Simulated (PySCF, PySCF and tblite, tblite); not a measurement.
# C₃H₈O₂: conformers and averaged spectra, part 3 of 4

PySCF and tblite. Atoms count from 0. Earlier steps stand in the parts before.

## (18) Shieldings, conformer 4: PBE0/pcSseg-1

Job settings and geometry (Å):

```
{"job": {"xc": "PBE0", "basis": "pcSseg-1", "kind": "nmr", "pop": false}, "charge": 0, "multiplicity": 1}
C     -2.097855    -0.166302     0.246802
O     -0.937388    -0.455310    -0.464177
C      0.131614     0.384376    -0.161341
C      1.331234    -0.034534    -0.990593
O      2.443502     0.783043    -0.757763
H     -2.871231    -0.885344    -0.059158
H     -1.947318    -0.257166     1.342144
H     -2.468220     0.857904     0.040780
H     -0.107923     1.447144    -0.373561
H      0.387388     0.327026     0.921217
H      1.538001    -1.106300    -0.803410
H      1.074458     0.057032    -2.056824
H      2.747185     0.627453     0.142707
```

The program printed:

```text
coarse grid: 10392 points
cycle   1  E = -269.0689700480  dE =  5.284e-01  |g| = 7.331e-01  |ddm| = 2.905e+00
cycle   2  E = -268.9831210743  dE =  8.585e-02  |g| = 1.021e+00  |ddm| = 1.291e+00
cycle   3  E = -269.1648345684  dE = -1.817e-01  |g| = 6.475e-02  |ddm| = 8.009e-01
cycle   4  E = -269.1654615007  dE = -6.269e-04  |g| = 2.875e-02  |ddm| = 5.041e-02
cycle   5  E = -269.1656182569  dE = -1.568e-04  |g| = 7.524e-03  |ddm| = 2.218e-02
cycle   6  E = -269.1656263074  dE = -8.051e-06  |g| = 2.734e-03  |ddm| = 6.482e-03
final grid: 99016 points
cycle   7  E = -269.2165523727  dE = -2.257e-05  |g| = 1.182e-02  |ddm| = 1.862e-02
cycle   8  E = -269.2165270065  dE =  2.537e-05  |g| = 1.705e-02  |ddm| = 1.588e-02
cycle   9  E = -269.2165762263  dE = -4.922e-05  |g| = 8.299e-04  |ddm| = 9.983e-03
cycle  10  E = -269.2165763822  dE = -1.559e-07  |g| = 1.572e-04  |ddm| = 8.388e-04
cycle  11  E = -269.2165763867  dE = -4.446e-09  |g| = 7.737e-05  |ddm| = 1.583e-04
cycle  12  E = -269.2165763876  dE = -9.738e-10  |g| = 1.385e-05  |ddm| = 5.368e-05
converged SCF energy = -269.2165763876

GIAO shielding tensors (ppm)
atom      isotropic    diamagn.    paramagn.     s11        s22        s33       span
  0 C      124.775     243.537    -118.762     94.374     97.582    182.370     87.996
  1 O      319.838     396.647     -76.809    301.693    307.963    349.859     48.166
  2 C      107.461     247.506    -140.045     75.238     87.419    159.725     84.487
  3 C      120.132     245.071    -124.938     89.901    108.735    161.762     71.861
  4 O      312.027     386.269     -74.243    282.880    292.416    360.783     77.903
  5 H       27.554      27.926      -0.372     23.752     25.131     33.780     10.028
  6 H       28.164      29.212      -1.048     24.619     25.875     33.997      9.378
  7 H       28.089      28.622      -0.533     24.522     25.783     33.963      9.441
  8 H       28.009      31.020      -3.011     25.490     27.492     31.045      5.555
  9 H       28.437      32.329      -3.893     25.859     27.818     31.633      5.774
 10 H       27.638      30.102      -2.464     23.359     28.204     31.352      7.993
 11 H       27.649      28.829      -1.180     23.692     28.243     31.012      7.319
 12 H       31.642      31.585       0.057     22.624     28.921     43.380     20.756
```

Wall time 6.8 s (1 thread of Arm Neoverse V2, shared host); peak memory 0.6 GiB.

In short: HOMO -7.52 eV, LUMO 1.28 eV; dipole 2.12 D.

## (19) Single-point energy, conformer 4: PBE0/def2-TZVP

Changed since step 18:

```diff
@@ -1,2 +1,2 @@
-{"job": {"xc": "PBE0", "basis": "pcSseg-1", "kind": "nmr", "pop": false}, "charge": 0, "multiplicity": 1}
+{"job": {"xc": "PBE0", "basis": "def2-TZVP", "kind": "sp"}, "charge": 0, "multiplicity": 1}
 C     -2.097855    -0.166302     0.246802
```

The program printed:

```text
coarse grid: 10392 points
cycle   1  E = -269.2586216510  dE =  5.198e-01  |g| = 7.533e-01  |ddm| = 2.405e+00
cycle   2  E = -269.1424550366  dE =  1.162e-01  |g| = 1.114e+00  |ddm| = 1.638e+00
cycle   3  E = -269.3601152987  dE = -2.177e-01  |g| = 6.578e-02  |ddm| = 1.081e+00
cycle   4  E = -269.3607315232  dE = -6.162e-04  |g| = 3.069e-02  |ddm| = 5.448e-02
cycle   5  E = -269.3609105246  dE = -1.790e-04  |g| = 8.820e-03  |ddm| = 2.352e-02
cycle   6  E = -269.3609220236  dE = -1.150e-05  |g| = 2.935e-03  |ddm| = 7.400e-03
cycle   7  E = -269.3609237212  dE = -1.698e-06  |g| = 4.539e-04  |ddm| = 2.723e-03
final grid: 99016 points
cycle   8  E = -269.3541546595  dE = -5.966e-05  |g| = 1.139e-02  |ddm| = 4.126e-02
cycle   9  E = -269.3541343704  dE =  2.029e-05  |g| = 1.572e-02  |ddm| = 1.348e-02
cycle  10  E = -269.3541780469  dE = -4.368e-05  |g| = 1.249e-03  |ddm| = 8.486e-03
cycle  11  E = -269.3541783624  dE = -3.155e-07  |g| = 2.084e-04  |ddm| = 1.249e-03
cycle  12  E = -269.3541783716  dE = -9.227e-09  |g| = 7.298e-05  |ddm| = 2.247e-04
cycle  13  E = -269.3541783724  dE = -8.045e-10  |g| = 2.664e-05  |ddm| = 6.402e-05
converged SCF energy = -269.3541783724
```

Wall time 6.6 s (1 thread of Arm Neoverse V2, shared host); peak memory 0.86 GiB.

In short: HOMO -7.57 eV, LUMO 0.94 eV; dipole 1.98 D.

## (20) Shieldings, conformer 5: PBE0/pcSseg-1

Job settings and geometry (Å):

```
{"job": {"xc": "PBE0", "basis": "pcSseg-1", "kind": "nmr", "pop": false}, "charge": 0, "multiplicity": 1}
C      1.778945     0.442671     0.475509
O      0.982002     0.676074    -0.644996
C     -0.103126    -0.191263    -0.789643
C     -1.298693     0.166784     0.087327
O     -2.399406    -0.658683    -0.178342
H      2.633004     1.132913     0.426677
H      1.250661     0.621062     1.431968
H      2.170192    -0.594862     0.492342
H     -0.424006    -0.144208    -1.842217
H      0.201458    -1.242528    -0.589401
H     -1.015592     0.146715     1.158835
H     -1.603368     1.200155    -0.139791
H     -2.176460    -1.554341     0.094002
```

The program printed:

```text
coarse grid: 10392 points
cycle   1  E = -269.0649488771  dE =  5.175e-01  |g| = 7.382e-01  |ddm| = 2.914e+00
cycle   2  E = -268.9756712873  dE =  8.928e-02  |g| = 1.033e+00  |ddm| = 1.317e+00
cycle   3  E = -269.1621548866  dE = -1.865e-01  |g| = 6.740e-02  |ddm| = 8.207e-01
cycle   4  E = -269.1628537137  dE = -6.988e-04  |g| = 2.981e-02  |ddm| = 5.468e-02
cycle   5  E = -269.1630332555  dE = -1.795e-04  |g| = 7.293e-03  |ddm| = 2.411e-02
cycle   6  E = -269.1630406602  dE = -7.405e-06  |g| = 2.909e-03  |ddm| = 6.510e-03
final grid: 99016 points
cycle   7  E = -269.2140408695  dE = -2.500e-05  |g| = 1.228e-02  |ddm| = 2.023e-02
cycle   8  E = -269.2140113183  dE =  2.955e-05  |g| = 1.802e-02  |ddm| = 1.709e-02
cycle   9  E = -269.2140667845  dE = -5.547e-05  |g| = 8.266e-04  |ddm| = 1.080e-02
cycle  10  E = -269.2140669362  dE = -1.517e-07  |g| = 1.965e-04  |ddm| = 8.937e-04
cycle  11  E = -269.2140669441  dE = -7.988e-09  |g| = 6.744e-05  |ddm| = 1.958e-04
cycle  12  E = -269.2140669449  dE = -7.092e-10  |g| = 2.226e-05  |ddm| = 5.603e-05
converged SCF energy = -269.2140669449

GIAO shielding tensors (ppm)
atom      isotropic    diamagn.    paramagn.     s11        s22        s33       span
  0 C      125.631     245.180    -119.549     89.404    105.926    181.565     92.161
  1 O      321.675     394.403     -72.728    289.279    317.960    357.787     68.508
  2 C      109.065     246.600    -137.535     77.284     90.246    159.665     82.380
  3 C      123.944     247.434    -123.490     94.008    111.336    166.488     72.481
  4 O      317.659     385.865     -68.206    283.499    292.129    377.349     93.850
  5 H       27.640      28.115      -0.476     23.937     25.251     33.731      9.795
  6 H       27.972      30.286      -2.315     23.603     26.550     33.763     10.160
  7 H       28.398      29.374      -0.976     24.982     26.182     34.030      9.048
  8 H       27.485      29.633      -2.148     23.734     27.553     31.166      7.432
  9 H       28.666      31.776      -3.110     25.567     28.991     31.440      5.873
 10 H       27.371      31.235      -3.864     22.400     28.233     31.479      9.079
 11 H       27.912      29.465      -1.553     23.967     28.374     31.396      7.429
 12 H       32.035      31.754       0.281     22.683     29.182     44.239     21.557
```

It took 7 s on 1 thread of Arm Neoverse V2, shared host; peak memory 0.61 GiB.

Key values: HOMO -7.22 eV, LUMO 1.22 eV; dipole 2.43 D.

## (21) Single-point energy, conformer 5: PBE0/def2-TZVP

Changed since step 20:

```diff
@@ -1,2 +1,2 @@
-{"job": {"xc": "PBE0", "basis": "pcSseg-1", "kind": "nmr", "pop": false}, "charge": 0, "multiplicity": 1}
+{"job": {"xc": "PBE0", "basis": "def2-TZVP", "kind": "sp"}, "charge": 0, "multiplicity": 1}
 C      1.778945     0.442671     0.475509
```

The program printed:

```text
coarse grid: 10392 points
cycle   1  E = -269.2543767437  dE =  5.088e-01  |g| = 7.583e-01  |ddm| = 2.418e+00
cycle   2  E = -269.1345136081  dE =  1.199e-01  |g| = 1.126e+00  |ddm| = 1.496e+00
cycle   3  E = -269.3572546116  dE = -2.227e-01  |g| = 6.775e-02  |ddm| = 9.677e-01
cycle   4  E = -269.3579188864  dE = -6.643e-04  |g| = 3.167e-02  |ddm| = 5.893e-02
cycle   5  E = -269.3581253978  dE = -2.065e-04  |g| = 8.104e-03  |ddm| = 2.491e-02
cycle   6  E = -269.3581351076  dE = -9.710e-06  |g| = 3.002e-03  |ddm| = 6.632e-03
final grid: 99016 points
cycle   7  E = -269.3515076938  dE = -6.166e-05  |g| = 1.236e-02  |ddm| = 5.398e-02
cycle   8  E = -269.3514759779  dE =  3.172e-05  |g| = 1.841e-02  |ddm| = 1.577e-02
cycle   9  E = -269.3515334642  dE = -5.749e-05  |g| = 1.076e-03  |ddm| = 1.015e-02
cycle  10  E = -269.3515337022  dE = -2.379e-07  |g| = 2.891e-04  |ddm| = 1.126e-03
cycle  11  E = -269.3515337206  dE = -1.843e-08  |g| = 8.366e-05  |ddm| = 2.903e-04
cycle  12  E = -269.3515337217  dE = -1.102e-09  |g| = 3.276e-05  |ddm| = 7.248e-05
cycle  13  E = -269.3515337219  dE = -1.800e-10  |g| = 3.990e-06  |ddm| = 2.170e-05
converged SCF energy = -269.3515337219
```

Wall time 7.2 s (1 thread of Arm Neoverse V2, shared host); peak memory 0.88 GiB.

Key values: HOMO -7.26 eV, LUMO 0.91 eV; dipole 2.26 D.

## (22) Shieldings, conformer 6: PBE0/pcSseg-1

Job settings and geometry (Å):

```
{"job": {"xc": "PBE0", "basis": "pcSseg-1", "kind": "nmr", "pop": false}, "charge": 0, "multiplicity": 1}
C     -1.721954     0.217144     0.197753
O     -0.946889    -0.015558    -0.943229
C      0.294360    -0.608508    -0.716657
C      1.359313     0.321642    -0.160759
O      1.146909     0.726747     1.166965
H     -1.853152    -0.709899     0.793461
H     -1.286166     0.986273     0.856721
H     -2.714096     0.548996    -0.140688
H      0.192666    -1.492638    -0.046158
H      0.643663    -0.987538    -1.691845
H      2.348035    -0.166852    -0.287947
H      1.372542     1.239170    -0.769761
H      1.160382    -0.058493     1.724419
```

The program printed:

```text
coarse grid: 10392 points
cycle   1  E = -269.0610979873  dE =  5.233e-01  |g| = 7.559e-01  |ddm| = 2.898e+00
cycle   2  E = -268.9468760255  dE =  1.142e-01  |g| = 1.106e+00  |ddm| = 1.416e+00
cycle   3  E = -269.1637166038  dE = -2.168e-01  |g| = 7.110e-02  |ddm| = 9.183e-01
cycle   4  E = -269.1645136963  dE = -7.971e-04  |g| = 3.022e-02  |ddm| = 5.684e-02
cycle   5  E = -269.1646915954  dE = -1.779e-04  |g| = 8.669e-03  |ddm| = 2.483e-02
cycle   6  E = -269.1647034300  dE = -1.183e-05  |g| = 2.526e-03  |ddm| = 7.189e-03
cycle   7  E = -269.1647046916  dE = -1.262e-06  |g| = 4.222e-04  |ddm| = 2.338e-03
final grid: 99016 points
cycle   8  E = -269.2156326129  dE = -2.297e-05  |g| = 1.162e-02  |ddm| = 1.895e-02
cycle   9  E = -269.2156086931  dE =  2.392e-05  |g| = 1.652e-02  |ddm| = 1.532e-02
cycle  10  E = -269.2156575514  dE = -4.886e-05  |g| = 1.124e-03  |ddm| = 9.298e-03
cycle  11  E = -269.2156578282  dE = -2.768e-07  |g| = 1.443e-04  |ddm| = 1.089e-03
cycle  12  E = -269.2156578323  dE = -4.076e-09  |g| = 4.809e-05  |ddm| = 1.351e-04
cycle  13  E = -269.2156578326  dE = -3.114e-10  |g| = 2.336e-05  |ddm| = 4.255e-05
converged SCF energy = -269.2156578326

GIAO shielding tensors (ppm)
atom      isotropic    diamagn.    paramagn.     s11        s22        s33       span
  0 C      122.734     245.733    -122.999     91.304     98.462    178.435     87.132
  1 O      304.156     394.365     -90.210    249.397    310.209    352.861    103.464
  2 C      107.608     246.120    -138.512     84.952     95.930    141.942     56.990
  3 C      113.988     243.301    -129.313     88.232    109.852    143.882     55.650
  4 O      283.217     389.510    -106.293    247.144    276.347    326.161     79.018
  5 H       28.383      29.892      -1.509     25.113     26.456     33.581      8.468
  6 H       27.044      29.951      -2.907     22.281     27.078     31.773      9.492
  7 H       27.634      28.394      -0.760     23.880     25.341     33.682      9.802
  8 H       28.406      31.042      -2.635     24.269     28.478     32.472      8.203
  9 H       27.668      29.536      -1.868     23.359     27.280     32.365      9.007
 10 H       27.625      28.730      -1.105     22.494     27.479     32.903     10.409
 11 H       27.372      28.645      -1.273     23.687     26.870     31.559      7.872
 12 H       31.662      32.658      -0.996     24.215     29.027     41.744     17.529
```

Run time: 7.1 s. Hardware: 1 thread of Arm Neoverse V2, shared host; peak memory 0.62 GiB.

This run: HOMO -7.00 eV, LUMO 1.21 eV; dipole 1.98 D.

## (23) Single-point energy, conformer 6: PBE0/def2-TZVP

Changed since step 22:

```diff
@@ -1,2 +1,2 @@
-{"job": {"xc": "PBE0", "basis": "pcSseg-1", "kind": "nmr", "pop": false}, "charge": 0, "multiplicity": 1}
+{"job": {"xc": "PBE0", "basis": "def2-TZVP", "kind": "sp"}, "charge": 0, "multiplicity": 1}
 C     -1.721954     0.217144     0.197753
```

The program printed:

```text
coarse grid: 10392 points
cycle   1  E = -269.2494403037  dE =  5.155e-01  |g| = 7.777e-01  |ddm| = 2.404e+00
cycle   2  E = -269.0992113814  dE =  1.502e-01  |g| = 1.205e+00  |ddm| = 1.761e+00
cycle   3  E = -269.3581054817  dE = -2.589e-01  |g| = 7.289e-02  |ddm| = 1.229e+00
cycle   4  E = -269.3589174422  dE = -8.120e-04  |g| = 3.241e-02  |ddm| = 6.159e-02
cycle   5  E = -269.3591160383  dE = -1.986e-04  |g| = 1.046e-02  |ddm| = 2.619e-02
cycle   6  E = -269.3591339455  dE = -1.791e-05  |g| = 2.621e-03  |ddm| = 8.594e-03
cycle   7  E = -269.3591352615  dE = -1.316e-06  |g| = 6.294e-04  |ddm| = 2.714e-03
final grid: 99016 points
cycle   8  E = -269.3524500468  dE = -5.959e-05  |g| = 1.132e-02  |ddm| = 4.832e-02
cycle   9  E = -269.3524276939  dE =  2.235e-05  |g| = 1.597e-02  |ddm| = 1.356e-02
cycle  10  E = -269.3524731475  dE = -4.545e-05  |g| = 1.346e-03  |ddm| = 8.245e-03
cycle  11  E = -269.3524735123  dE = -3.648e-07  |g| = 2.585e-04  |ddm| = 1.406e-03
cycle  12  E = -269.3524735269  dE = -1.454e-08  |g| = 5.915e-05  |ddm| = 3.058e-04
cycle  13  E = -269.3524735274  dE = -5.179e-10  |g| = 2.755e-05  |ddm| = 5.686e-05
converged SCF energy = -269.3524735274
```

It took 7.1 s on 1 thread of Arm Neoverse V2, shared host; peak memory 0.88 GiB.

This run: HOMO -7.06 eV, LUMO 0.93 eV; dipole 1.89 D.

## (24) Shieldings, conformer 7: PBE0/pcSseg-1

Job settings and geometry (Å):

```
{"job": {"xc": "PBE0", "basis": "pcSseg-1", "kind": "nmr", "pop": false}, "charge": 0, "multiplicity": 1}
C     -1.881139     0.372701    -0.357661
O     -0.872675    -0.376573    -0.962870
C      0.135014    -0.813342    -0.099260
C      1.194476     0.245363     0.157386
O      2.169856    -0.333232     0.980781
H     -1.522645     1.338974     0.047732
H     -2.642391     0.587199    -1.121396
H     -2.365266    -0.182015     0.471109
H     -0.278369    -1.155844     0.870672
H      0.621389    -1.682099    -0.570163
H      1.600017     0.571410    -0.820889
H      0.730943     1.135393     0.629680
H      2.868681     0.309597     1.127363
```

The program printed:

```text
coarse grid: 10392 points
cycle   1  E = -269.0664899675  dE =  5.218e-01  |g| = 7.342e-01  |ddm| = 2.916e+00
cycle   2  E = -268.9822515528  dE =  8.424e-02  |g| = 1.017e+00  |ddm| = 1.331e+00
cycle   3  E = -269.1624513221  dE = -1.802e-01  |g| = 6.427e-02  |ddm| = 8.289e-01
cycle   4  E = -269.1630624297  dE = -6.111e-04  |g| = 2.932e-02  |ddm| = 5.111e-02
cycle   5  E = -269.1632323413  dE = -1.699e-04  |g| = 7.585e-03  |ddm| = 2.378e-02
cycle   6  E = -269.1632406849  dE = -8.344e-06  |g| = 2.742e-03  |ddm| = 6.301e-03
final grid: 99016 points
cycle   7  E = -269.2140185870  dE = -2.008e-05  |g| = 1.201e-02  |ddm| = 1.805e-02
cycle   8  E = -269.2139909513  dE =  2.764e-05  |g| = 1.752e-02  |ddm| = 1.633e-02
cycle   9  E = -269.2140434704  dE = -5.252e-05  |g| = 8.229e-04  |ddm| = 1.026e-02
cycle  10  E = -269.2140436228  dE = -1.524e-07  |g| = 1.684e-04  |ddm| = 8.628e-04
cycle  11  E = -269.2140436281  dE = -5.307e-09  |g| = 6.674e-05  |ddm| = 1.653e-04
cycle  12  E = -269.2140436288  dE = -7.130e-10  |g| = 1.895e-05  |ddm| = 5.349e-05
converged SCF energy = -269.2140436288

GIAO shielding tensors (ppm)
atom      isotropic    diamagn.    paramagn.     s11        s22        s33       span
  0 C      125.479     244.527    -119.048     89.345    105.380    181.712     92.367
  1 O      326.563     394.293     -67.730    296.854    319.663    363.172     66.318
  2 C      111.440     244.760    -133.320     80.229     91.455    162.637     82.408
  3 C      123.485     246.788    -123.304     96.852    107.294    166.307     69.455
  4 O      319.586     384.321     -64.735    279.501    290.104    389.154    109.653
  5 H       28.006      30.049      -2.043     23.674     26.530     33.815     10.141
  6 H       27.666      27.927      -0.262     23.951     25.287     33.760      9.810
  7 H       28.293      28.811      -0.519     24.822     26.053     34.004      9.183
  8 H       28.225      30.415      -2.189     25.050     28.546     31.080      6.030
  9 H       27.435      29.062      -1.627     23.397     27.511     31.398      8.001
 10 H       27.760      30.256      -2.495     23.693     28.143     31.444      7.751
 11 H       27.232      31.187      -3.955     22.639     27.790     31.266      8.627
 12 H       31.290      29.681       1.609     21.365     27.823     44.681     23.317
```

Wall time 6.9 s (1 thread of Arm Neoverse V2, shared host); peak memory 0.6 GiB.

Key values: HOMO -7.36 eV, LUMO 1.34 eV; dipole 2.00 D.

## (25) Single-point energy, conformer 7: PBE0/def2-TZVP

Changed since step 24:

```diff
@@ -1,2 +1,2 @@
-{"job": {"xc": "PBE0", "basis": "pcSseg-1", "kind": "nmr", "pop": false}, "charge": 0, "multiplicity": 1}
+{"job": {"xc": "PBE0", "basis": "def2-TZVP", "kind": "sp"}, "charge": 0, "multiplicity": 1}
 C     -1.881139     0.372701    -0.357661
```

The program printed:

```text
coarse grid: 10392 points
cycle   1  E = -269.2557432889  dE =  5.131e-01  |g| = 7.547e-01  |ddm| = 2.409e+00
cycle   2  E = -269.1408242307  dE =  1.149e-01  |g| = 1.111e+00  |ddm| = 1.817e+00
cycle   3  E = -269.3574937553  dE = -2.167e-01  |g| = 6.464e-02  |ddm| = 1.247e+00
cycle   4  E = -269.3580946494  dE = -6.009e-04  |g| = 2.960e-02  |ddm| = 4.967e-02
cycle   5  E = -269.3582734850  dE = -1.788e-04  |g| = 8.315e-03  |ddm| = 2.533e-02
cycle   6  E = -269.3582844462  dE = -1.096e-05  |g| = 2.812e-03  |ddm| = 7.511e-03
cycle   7  E = -269.3582858594  dE = -1.413e-06  |g| = 4.862e-04  |ddm| = 2.429e-03
final grid: 99016 points
cycle   8  E = -269.3516201033  dE = -5.704e-05  |g| = 1.133e-02  |ddm| = 4.843e-02
cycle   9  E = -269.3515993772  dE =  2.073e-05  |g| = 1.572e-02  |ddm| = 1.392e-02
cycle  10  E = -269.3516433933  dE = -4.402e-05  |g| = 1.234e-03  |ddm| = 8.358e-03
cycle  11  E = -269.3516436976  dE = -3.043e-07  |g| = 2.466e-04  |ddm| = 1.216e-03
cycle  12  E = -269.3516437101  dE = -1.245e-08  |g| = 7.987e-05  |ddm| = 2.566e-04
cycle  13  E = -269.3516437111  dE = -9.857e-10  |g| = 3.109e-05  |ddm| = 8.118e-05
converged SCF energy = -269.3516437111
```

Run time: 6.8 s. Hardware: 1 thread of Arm Neoverse V2, shared host; peak memory 0.88 GiB.

Key values: HOMO -7.40 eV, LUMO 0.99 eV; dipole 1.87 D.

(Continued in part 4 of 4.)
